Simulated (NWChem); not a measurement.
# H4P2 (diphosphine): KT1 (NWChem form)/6-31G (esp resp)

What is the vertical singlet–triplet gap of H4P2 (diphosphine) at KT1 (NWChem form)/6-31G (esp resp)? 

The calculation is run with NWChem 7.3.0.

### 1 The molecule

The species is H4P2 (6 atoms), typed as a singlet with charge 0. SMILES: `PP`. The shape is that of a PBE0-D4/def2-TZVP optimisation.

Bond lengths: P1–P2 2.227 Å, P1–H3 1.422 Å, P1–H4 1.422 Å, P2–H5 1.422 Å, P2–H6 1.422 Å. Angles: P1–P2–H5 93.6°, P1–P2–H6 93.6°, P2–P1–H3 93.6°, P2–P1–H4 93.6°, H5–P2–H6 92.0°, H3–P1–H4 92.0°.

### 2 A single-point energy at KT1 (NWChem form)/6-31G (esp resp)

sp.nw

```
start sp
memory 2200 mb
geometry noautosym nocenter
zmatrix
  P
  P 1 2.227162
  H 1 1.422006 2 93.57565
  H 1 1.422008 3 91.9723 2 -93.7511
  H 2 1.421958 1 93.61866 3 179.63744
  H 2 1.421962 5 91.97716 1 93.70862
end
end
basis
* library 6-31G
end
dft
xc kt1
grid medium
direct
mulliken
print low
end
esp
restrain
recalculate
end
task dft
task esp
```

On the command line:

```sh
$ nwchem sp.nw > sp.out
```

The log of the run:

```text
Northwest Computational Chemistry Package (NWChem) 7.3.0
             --------------------------------------------------------

           Job information
           ---------------

    nwchem branch   = 7.3.0
    use scalapack   = T
    input           = sp.nw
    prefix          = sp.
    data base       = ./sp.db
    status          = startup
    nproc           =        1

           Memory information
           ------------------

    heap     =     72089594 doubles =      550.0 Mbytes
    stack    =     72089599 doubles =      550.0 Mbytes
    global   =    144179200 doubles =     1100.0 Mbytes (distinct from heap & stack)
    total    =    288358393 doubles =     2200.0 Mbytes
    verify   = yes
    hardfail = no

           Directory information
           ---------------------

  0 permanent = .
  0 scratch   = .

                                NWChem Input Module
                                -------------------

 Scaling coordinates for geometry "geometry" by  1.889725989
 (inverse scale =  0.529177249)

                             Geometry "geometry" -> ""
                             -------------------------

 Output coordinates in angstroms (scale by  1.889725989 to convert to a.u.)

[... 17 lines left out ...]
            Nuclear Dipole moment (a.u.)
[... 106 lines left out ...]
   convergence    iter        energy       DeltaE   RMS-Dens  Diis-err    time
[... 8 lines left out ...]
         Total DFT energy =     -688.622699317686
      One electron energy =    -1122.307531070029
           Coulomb energy =      396.665600029806
    Exchange-Corr. energy =      -51.599832183985
 Nuclear repulsion energy =       88.619063906522
[... 53 lines left out ...]
 Restraint parameters

 Hyperbolic restraint to zero charge
    with scaling                 0.001000
         tightness               0.100000
         maximum iterations     25
         tolerance               0.000100

 Atomic radii

    1    0.100000
   15    0.180000
 FASTESP  F
  using M.O. file = ./sp.movecs

    Atom              Coordinates                           Charge

                                                  ESP         RESP        RESP2
                                                                         constr

    1 P     0.000000    0.000000    0.000000   -0.339435   -0.337561   -0.337561
    2 P     0.000000    0.000000    0.222716   -0.337008   -0.335152   -0.335152
    3 H     0.141924    0.000000   -0.008869    0.172712    0.171782    0.171782
    4 H    -0.005464   -0.141812   -0.008974    0.164625    0.163683    0.163683
    5 H    -0.141909    0.000898    0.231691    0.168927    0.167998    0.167998
    6 H     0.006374    0.141776    0.231580    0.170179    0.169250    0.169250
                                            ------------------------------------
                                                0.000000    0.000000   -0.000000

 Dipole moment                                  0.024123    0.024123    0.024123

 Quadrupole moment Qxx                          2.019667    2.009075    2.009075
                   Qyy                          1.846624    1.835894    1.835894
                   Qzz                         -3.866291   -3.844969   -3.844969

 RMS deviation kJ/mol                           0.625693    0.625702    0.625702

 RRMS %                                        70.540335   70.541416   70.541416

 Task  times  cpu:        0.2s     wall:        0.2s
 Total times  cpu:        1.9s     wall:        1.9s
```

Wall time 2.5 s (1 thread of Intel Xeon 6975P-C (Granite Rapids), shared host); peak memory 0.11 GiB.

### 3 The triplet, same level

h4p2.nw

```
start h4p2
title "H4P2"
memory total 2200 mb
geometry units angstrom noautosym nocenter noautoz
  P        0.365100      -1.048800      -0.082300
  P       -0.365200       1.049100       0.078100
  H       -0.497000      -1.521600       0.945000
  H       -0.572100      -1.392900      -1.094900
  H        0.502800       1.524600      -0.942900
  H        0.566400       1.389600       1.097000
end
basis "ao basis" cartesian
  * library 6-31G
end
dft
  xc kt1
  mult 3
  grid medium
  direct
  maxiter 150
  mulliken
end
esp
  restrain
  recalculate
end
task dft energy
task esp
```

On the command line:

```sh
$ nwchem h4p2.nw > h4p2.out
```

The log of the run (excerpt; [...] marks lines left out):

```text
[...]
         Total DFT energy =     -688.462587975467
[...]
 Dipole moment                                  0.011872    0.011872    0.011872
 Quadrupole moment Qxx                         -2.784736   -2.763853   -2.763853
                   Qyy                          1.338544    1.328271    1.328271
                   Qzz                          1.446192    1.435582    1.435582
[...]
```

Wall time 3.3 s (1 thread of Intel Xeon 6975P-C (Granite Rapids), shared host); peak memory 0.11 GiB.

### 4 Results

At KT1 (NWChem form)/6-31G (esp resp):

| quantity | value |
| --- | --- |
| singlet: total energy | -688.62270 Eh |
| triplet: total energy | -688.46259 Eh |
| triplet: dipole moment | 0.00 D |
| triplet: HOMO energy (highest over α and β) | -1.61 eV |
| triplet: ⟨S²⟩ | 2.003 |
| vertical energy of the triplet above the singlet | 4.357 eV |

In words: At this shape the triplet lies 4.36 eV (100 kcal/mol) above the singlet. Mulliken charges (singlet) run from -0.08 on P1 to +0.04 on H3. Mulliken charges (triplet) run from -0.13 on P1 to +0.06 on H3.
